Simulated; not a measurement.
Molecule: CH5BNO2, net charge 0, doublet state. SMILES: C[N]B(O)O
Geometry from a B3LYP-D3(BJ)/def2-TZVP optimisation:
```
N
C 1 1.4236
H 2 1.0915 1 112.00
H 2 1.0997 3 109.63 1 -123.79
H 2 1.1017 3 108.06 4 -114.32
B 1 1.4448 2 121.05 3 -167.36
O 6 1.3681 1 119.89 2 51.51
H 7 0.9635 6 112.61 1 171.95
O 6 1.3732 7 119.39 8 -5.15
H 9 0.9625 6 112.52 7 174.75
```
Charge 0, spin multiplicity 2.

Wanted: enthalpy of formation at 298 K, in kcal/mol. Conventions: valence correlation only; open shells spin-unrestricted; no spin-orbit coupling; dispersion terms only where a functional's name holds one; non-relativistic. CBS marks a two-point X^-3 extrapolation of the correlation energy; Hartree-Fock from the larger set. Ab initio and DFT rows: single points at B3LYP-D3(BJ) geometries, with unscaled harmonic terms from B3LYP/6-31G* at its own minima, enthalpies of formation by atomisation with measured atoms.

```json
[
 {"species": "C[N]B(O)O", "coefficient": "+1", "E at HF/3-21G, Eh": "-268.24142", "E at PBE/def2-TZVPD, Eh": "-271.02870", "H(298 K) - E, kcal/mol": "51.61"},
 {"species": "B atom", "coefficient": "-1", "E at HF/3-21G, Eh": "-24.38976", "E at PBE/def2-TZVPD, Eh": "-24.61015", "H(298 K) - E, kcal/mol": "-"},
 {"species": "C atom", "coefficient": "-1", "E at HF/3-21G, Eh": "-37.48107", "E at PBE/def2-TZVPD, Eh": "-37.79605", "H(298 K) - E, kcal/mol": "-"},
 {"species": "H atom", "coefficient": "-5", "E at HF/3-21G, Eh": "-0.49620", "E at PBE/def2-TZVPD, Eh": "-0.49962", "H(298 K) - E, kcal/mol": "-"},
 {"species": "N atom", "coefficient": "-1", "E at HF/3-21G, Eh": "-54.10539", "E at PBE/def2-TZVPD, Eh": "-54.53224", "H(298 K) - E, kcal/mol": "-"},
 {"species": "O atom", "coefficient": "-2", "E at HF/3-21G, Eh": "-74.39366", "E at PBE/def2-TZVPD, Eh": "-75.01069", "H(298 K) - E, kcal/mol": "-"}
]
```

The atoms take no thermal term, since their enthalpies of formation at 0 K are used: the result is the sum of coefficient times E, plus the molecule's thermal term, plus number times (enthalpy of formation minus H(298) - H(0)) over the atoms. Measured values of the atoms (G2/97 table in ASE), kcal/mol:

```tsv
atom	number	enthalpy of formation of the gas at 0 K	H(298) - H(0) of the element's standard state
B	1	136.20	0.29
C	1	169.98	0.25
H	5	51.63	1.01
N	1	112.53	1.04
O	2	58.99	1.04
```

Coupled cluster is a level with limits of its own, used here on species with T1 under 0.025 (0.045 for open shells) and stable references: CCSD(T)/CBS(cc-pVTZ,cc-pVQZ). Value to compare with, CCSD(T)/CBS(cc-pVTZ,cc-pVQZ): -120.7 kcal/mol. 1 Eh = 627.5095 kcal/mol.

Problem. Work the quantity out at each level, and compare with CCSD(T)/CBS(cc-pVTZ,cc-pVQZ).

Solution. 
- HF/3-21G: the sum of coefficient times E is -0.99688 Eh, or -625.55 kcal/mol; the thermal terms add 51.61; the atoms' measured terms add 786.13. Result: 212.2 kcal/mol. Its difference against CCSD(T)/CBS(cc-pVTZ,cc-pVQZ) is 332.9 kcal/mol.
- PBE/def2-TZVPD: the sum of coefficient times E is -1.57078 Eh, or -985.68 kcal/mol; the thermal terms add 51.61; the atoms' measured terms add 786.13. Result: -147.9 kcal/mol. Its difference against CCSD(T)/CBS(cc-pVTZ,cc-pVQZ) is -27.2 kcal/mol.
